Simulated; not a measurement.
The gradient vanishes at this geometry of CH4 (point group C4v).

```xyz
5

C      0.0000     0.0000     0.5132
H      0.9524     0.0000    -0.1284
H      0.0000     0.9524    -0.1284
H     -0.9524     0.0000    -0.1284
H      0.0000    -0.9524    -0.1284
```
Charge 0, spin multiplicity 1.

Question: Is this stationary point a minimum or a saddle point for PBE/def2-TZVP, restricted as run? Give the evidence from the Hessian.

Answer: Saddle of order 3, 1157i, 405i, 405i cm⁻¹. Vibrational wavenumbers (cm⁻¹): 1157i, 405i, 405i, 1088, 1387, 2613, 2650, 2802, 2802. The lowest imaginary mode moves mainly H2, H3, H4, H5. Stepping along it and relaxing lowers the energy by 106.2 kcal/mol: the bonds are kept, in a shape that is tetrahedral (that point against this one: C–H 1.10 against 1.15 Å; sorted bond angles differing by up to 38°), and the point group is then Td (minimum).
